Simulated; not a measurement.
Program: an electronic-structure code.

Input file:

```yaml
crystal:
  periodic: [false, false, false]
  atoms:
    - { symbol: B, position_ang: [0.01136, 0.0, -0.00655] }
    - { symbol: H, position_ang: [0.053212, 0.0, 1.189587] }
    - { symbol: Cl, position_ang: [1.51932, 0.0, -0.87716] }
    - { symbol: H, position_ang: [-1.003592, 0.0, -0.640876] }
basis:
  gaussian: { orbitals: def2-TZVP }
hamiltonian:
  xc: pbe
  dispersion: d4
md:
  timestep: -0.5
  n_steps: 25
  ensemble: nvt_nose_hoover
  temperature: 1500.0
  initial_velocities: maxwell_boltzmann
  seed: 300346
  nose_hoover: { tau: 3.0, chain_length: 1 }
```

Command:

```bash
$ dft run input.yaml --threads 1 --pin off --max-ram 2048MiB --backend cpu --events-out ev --progress --plain --runs-dir out
```

Q: Does this input run?

A: The input was rejected before any iteration.

```
Error: invalid value for `md.timestep`: must be finite and > 0; got -0.5 fs
```

Time and hardware: the PBE-D4/def2-TZVP dynamics run behind this (4 atoms in its input) lasted 0.02 s of wall time on one thread of AMD EPYC 9R45 (Zen 5). The host was shared, so the time is rough. The program was a development build.
